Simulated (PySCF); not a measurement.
# UQTP17/6-31+G(d) (density fitting with cc-pvtz-jkfit, spherical functions, ddCOSMO acetonitrile) run of SF (Monosulfur monofluoride)

What is the vertical doublet–quartet gap of SF (Monosulfur monofluoride) at UQTP17/6-31+G* (density fitting with cc-pvtz-jkfit, spherical functions, ddCOSMO acetonitrile)? Input form: a Python script.

The calculation is run with PySCF 2.14.0.

6 further runs of the same task are left out: 2 that didn't finish, 4 set aside as unsound or not needed.

## (1) The structure to begin with

SF: 2 atoms, total charge 0, spin state doublet. SMILES: `F[S]`. Geometry: relaxed at GFN2-xTB.

Bond lengths: F1–S2 1.627 Å.

## (2) A single-point energy at UQTP17/6-31+G(d) (density fitting with cc-pvtz-jkfit, spherical functions, ddCOSMO acetonitrile)

File input.py:

```python
from pyscf import gto, dft, solvent

molecule = gto.M(
    atom='''
F      0.000000     0.000000     0.000000
S      0.000000     0.000000     3.073696
''',
    spin=1,
    unit='bohr',
    basis='6-31+g*',
    verbose=3,
    max_memory=1860,
)

mf = dft.UKS(molecule, xc='qtp17')
mf = mf.density_fit(auxbasis='cc-pvtz-jkfit')
mf = mf.ddCOSMO()
mf.with_solvent.eps = 35.688  # acetonitrile
mf.max_cycle = 100
mf.kernel()

e_final = mf.e_tot
print('E = %.10f Eh' % e_final)
dip = mf.dip_moment()
pop, q = mf.mulliken_pop()
```

Started as:

```sh
OMP_NUM_THREADS=1 python input.py
```

Log:

```text
WARN: HOMO -0.268270778717523 >= LUMO -0.268270778717525

converged SCF energy = -497.077259543904  <S^2> = 0.75428771  2S+1 = 2.0042831
E = -497.0772595439 Eh
Dipole moment(X, Y, Z, Debye):  0.00000,  0.00000,  1.64131
 ** Mulliken pop       alpha | beta **
pop of  0 F 1s        0.99873 | 0.99872
pop of  0 F 2s        0.47032 | 0.46664
pop of  0 F 3s        0.52486 | 0.52700
pop of  0 F 4s       -0.03694 | -0.02303
pop of  0 F 2px       0.60572 | 0.55037
pop of  0 F 2py       0.60517 | 0.59010
pop of  0 F 2pz       0.45652 | 0.45915
pop of  0 F 3px       0.35677 | 0.35783
pop of  0 F 3py       0.35715 | 0.35858
pop of  0 F 3pz       0.29648 | 0.30121
pop of  0 F 4px       0.01884 | 0.03690
pop of  0 F 4py       0.01793 | 0.02198
pop of  0 F 4pz      -0.00255 | 0.00610
pop of  0 F 3dxy      0.00000 | 0.00000
pop of  0 F 3dyz      0.00216 | 0.00225
pop of  0 F 3dz^2     0.00432 | 0.00430
pop of  0 F 3dxz      0.00203 | 0.00206
pop of  0 F 3dx2-y2    0.00000 | 0.00000
pop of  1 S 1s        0.99984 | 0.99984
pop of  1 S 2s        0.99897 | 0.99888
pop of  1 S 3s        0.71923 | 0.70885
pop of  1 S 4s        0.30424 | 0.27770
pop of  1 S 5s        0.00827 | 0.00760
pop of  1 S 2px       0.99707 | 0.99284
pop of  1 S 2py       0.99704 | 0.99596
pop of  1 S 2pz       0.99285 | 0.99292
pop of  1 S 3px       0.71937 | 0.17193
pop of  1 S 3py       0.69774 | 0.55480
pop of  1 S 3pz       0.24067 | 0.24134
pop of  1 S 4px       0.28581 | 0.07283
pop of  1 S 4py       0.30327 | 0.25901
pop of  1 S 4pz      -0.00023 | 0.01120
pop of  1 S 5px       0.00710 | 0.00306
pop of  1 S 5py       0.01255 | 0.01475
pop of  1 S 5pz       0.00389 | 0.00387
pop of  1 S 3dxy      0.00040 | 0.00018
pop of  1 S 3dyz      0.00700 | 0.00711
pop of  1 S 3dz^2     0.01990 | 0.01742
pop of  1 S 3dxz      0.00729 | 0.00763
pop of  1 S 3dx2-y2    0.00024 | 0.00011
In total            13.00000 | 12.00000
 ** Mulliken atomic charges   ( Nelec_alpha | Nelec_beta ) **
charge of  0F =     -0.33765  (     4.67749      4.66016 )
charge of  1S =      0.33765  (     8.32251      7.33984 )
```

It took 3.3 s on 1 thread of Arm Neoverse V1, shared host; peak memory 0.19 GiB.

## (3) The quartet at the same level

File calc.py:

```python
from pyscf import gto, dft, solvent

molecule = gto.Mole()
molecule.atom = '''
F      0.000000     0.000000     0.000000
S      0.000000     0.000000     3.073696
'''
molecule.symmetry = True
molecule.charge = 0
molecule.basis = '6-31+g*'
molecule.unit = 'bohr'
molecule.spin = 3
molecule.max_memory = 1860
molecule.verbose = 3
molecule.build()

mf = dft.UKS(molecule)
mf.xc = 'qtp17'
mf = mf.density_fit(auxbasis='cc-pvtz-jkfit')
mf = mf.ddCOSMO()
mf.with_solvent.eps = 35.688  # acetonitrile
mf.max_cycle = 100
mf.kernel()
if not mf.converged:
    mf = mf.newton().run(mf.mo_coeff, mf.mo_occ)

energy = mf.e_tot
print('E = %.10f Eh' % energy)
mf.analyze()
```

Started as:

```sh
OMP_NUM_THREADS=1 python calc.py
```

Log:

```text
converged SCF energy = -496.982957916384  <S^2> = 3.7557058  2S+1 = 4.0028519
E = -496.9829579164 Eh
TODO: total wave-function symmetry for Coov
alpha occupancy for each irrep:     A1  E1x  E1y  E2x  E2y
                                     8    3    3    0    0
beta  occupancy for each irrep:     A1  E1x  E1y  E2x  E2y
                                     7    2    2    0    0
**** MO energy ****
alpha MO #1 (A1 #1), energy= -90.4812999223999 occ= 1
alpha MO #2 (A1 #2), energy= -25.5001063414108 occ= 1
alpha MO #3 (A1 #3), energy= -8.59604637768903 occ= 1
alpha MO #4 (E1x #1), energy= -6.42563126925222 occ= 1
alpha MO #5 (E1y #1), energy= -6.42563126925222 occ= 1
alpha MO #6 (A1 #4), energy= -6.42086816880641 occ= 1
alpha MO #7 (A1 #5), energy= -1.46734887863129 occ= 1
alpha MO #8 (A1 #6), energy= -0.932711196832868 occ= 1
alpha MO #9 (A1 #7), energy= -0.661429603662814 occ= 1
alpha MO #10 (E1x #2), energy= -0.624843634071507 occ= 1
alpha MO #11 (E1y #2), energy= -0.624843634071507 occ= 1
alpha MO #12 (E1x #3), energy= -0.425346102181793 occ= 1
alpha MO #13 (E1y #3), energy= -0.425346102181793 occ= 1
alpha MO #14 (A1 #8), energy= -0.247182046078892 occ= 1
alpha MO #15 (A1 #9), energy= 0.0490989339061874 occ= 0
alpha MO #16 (E1x #4), energy= 0.0845129555632051 occ= 0
alpha MO #17 (E1y #4), energy= 0.0845129555632051 occ= 0
alpha MO #18 (A1 #10), energy= 0.0941913156833118 occ= 0
alpha MO #19 (A1 #11), energy= 0.254234908325646 occ= 0
alpha MO #20 (E1x #5), energy= 0.272830945883489 occ= 0
alpha MO #21 (E1y #5), energy= 0.272830945883489 occ= 0
alpha MO #22 (A1 #12), energy= 0.382012180347076 occ= 0
alpha MO #23 (A1 #13), energy= 0.519580087512218 occ= 0
alpha MO #24 (E1x #6), energy= 0.520781835108465 occ= 0
alpha MO #25 (E1y #6), energy= 0.520781835108465 occ= 0
alpha MO #26 (A1 #14), energy= 0.541579023485303 occ= 0
alpha MO #27 (E2x #1), energy= 0.759653749977483 occ= 0
alpha MO #28 (E2y #1), energy= 0.759653749977483 occ= 0
alpha MO #29 (E1x #7), energy= 0.783760009545043 occ= 0
alpha MO #30 (E1y #7), energy= 0.783760009545043 occ= 0
alpha MO #31 (A1 #15), energy= 1.06325562988097 occ= 0
alpha MO #32 (E1x #8), energy= 1.6555244578162 occ= 0
alpha MO #33 (E1y #8), energy= 1.6555244578162 occ= 0
alpha MO #34 (A1 #16), energy= 1.6913803888866 occ= 0
alpha MO #35 (E2x #2), energy= 1.94845164749628 occ= 0
alpha MO #36 (E2y #2), energy= 1.94845164749628 occ= 0
alpha MO #37 (E1x #9), energy= 2.07113778066487 occ= 0
alpha MO #38 (E1y #9), energy= 2.07113778066487 occ= 0
alpha MO #39 (A1 #17), energy= 2.17509973381391 occ= 0
alpha MO #40 (A1 #18), energy= 2.78658372230702 occ= 0
beta  MO #1 (A1 #1), energy= -90.4606392572794 occ= 1
beta  MO #2 (A1 #2), energy= -25.473965582512 occ= 1
beta  MO #3 (A1 #3), energy= -8.57461526858233 occ= 1
beta  MO #4 (A1 #4), energy= -6.39384379669639 occ= 1
beta  MO #5 (E1x #1), energy= -6.38874013054524 occ= 1
beta  MO #6 (E1y #1), energy= -6.38874013054524 occ= 1
beta  MO #7 (A1 #5), energy= -1.39984620847525 occ= 1
beta  MO #8 (A1 #6), energy= -0.784567399673255 occ= 1
beta  MO #9 (E1x #2), energy= -0.55399826048225 occ= 1
beta  MO #10 (E1y #2), energy= -0.55399826048225 occ= 1
beta  MO #11 (A1 #7), energy= -0.541054584331732 occ= 1
beta  MO #12 (E1x #3), energy= -0.10157178183322 occ= 0
beta  MO #13 (E1y #3), energy= -0.10157178183322 occ= 0
beta  MO #14 (A1 #8), energy= 0.0181041808103033 occ= 0
beta  MO #15 (A1 #9), energy= 0.0517473606362064 occ= 0
beta  MO #16 (E1x #4), energy= 0.0919554571817316 occ= 0
beta  MO #17 (E1y #4), energy= 0.0919554571817316 occ= 0
beta  MO #18 (A1 #10), energy= 0.136750872971908 occ= 0
beta  MO #19 (A1 #11), energy= 0.257676827607391 occ= 0
beta  MO #20 (E1x #5), energy= 0.285392068534009 occ= 0
beta  MO #21 (E1y #5), energy= 0.285392068534009 occ= 0
beta  MO #22 (A1 #12), energy= 0.391811730572892 occ= 0
beta  MO #23 (A1 #13), energy= 0.564938366161611 occ= 0
beta  MO #24 (E1x #6), energy= 0.568143001006198 occ= 0
beta  MO #25 (E1y #6), energy= 0.568143001006198 occ= 0
beta  MO #26 (A1 #14), energy= 0.574679398108863 occ= 0
beta  MO #27 (E1x #7), energy= 0.87154596722656 occ= 0
beta  MO #28 (E1y #7), energy= 0.87154596722656 occ= 0
beta  MO #29 (E2x #1), energy= 0.885795476714557 occ= 0
beta  MO #30 (E2y #1), energy= 0.885795476714557 occ= 0
beta  MO #31 (A1 #15), energy= 1.14544138119538 occ= 0
beta  MO #32 (E1x #8), energy= 1.68325207024085 occ= 0
beta  MO #33 (E1y #8), energy= 1.68325207024085 occ= 0
beta  MO #34 (A1 #16), energy= 1.72418898304475 occ= 0
beta  MO #35 (E2x #2), energy= 1.96089388958797 occ= 0
beta  MO #36 (E2y #2), energy= 1.96089388958797 occ= 0
beta  MO #37 (E1x #9), energy= 2.09607548074117 occ= 0
beta  MO #38 (E1y #9), energy= 2.09607548074117 occ= 0
beta  MO #39 (A1 #17), energy= 2.19557484707518 occ= 0
beta  MO #40 (A1 #18), energy= 2.82385459848839 occ= 0
 ** Mulliken pop alpha/beta on meta-lowdin orthogonal AOs **
 ** Mulliken atomic charges   ( Nelec_alpha | Nelec_beta ) **
charge of  0F =     -0.53218  (     4.98080      4.55139 )
charge of  1S =      0.53218  (     9.01920      6.44861 )
Dipole moment(X, Y, Z, Debye):  0.00000,  0.00000,  1.76728
```

It took 3.3 s on 1 thread of Arm Neoverse V1, shared host; peak memory 0.19 GiB.

## (4) Summary of results

Level: UQTP17/6-31+G* (density fitting with cc-pvtz-jkfit, spherical functions, ddCOSMO acetonitrile).

| quantity | value |
| --- | --- |
| doublet: total energy | -497.07726 Eh |
| doublet: dipole moment | 1.64 D |
| doublet: HOMO energy (highest over α and β) | -9.34 eV |
| doublet: LUMO energy (lowest over α and β) | -2.97 eV |
| doublet: solvent term in the energy | -8.4 kJ/mol |
| doublet: ⟨S²⟩ | 0.754 |
| quartet: total energy | -496.98296 Eh |
| quartet: dipole moment | 1.77 D |
| quartet: HOMO energy (highest over α and β) | -6.73 eV |
| quartet: LUMO energy (lowest over α and β) | -2.76 eV |
| quartet: solvent term in the energy | -11.6 kJ/mol |
| quartet: ⟨S²⟩ | 3.756 |
| vertical energy of the quartet above the doublet | 2.566 eV |

**Reading.** At this shape the quartet lies 2.57 eV (248 kJ/mol) above the doublet.
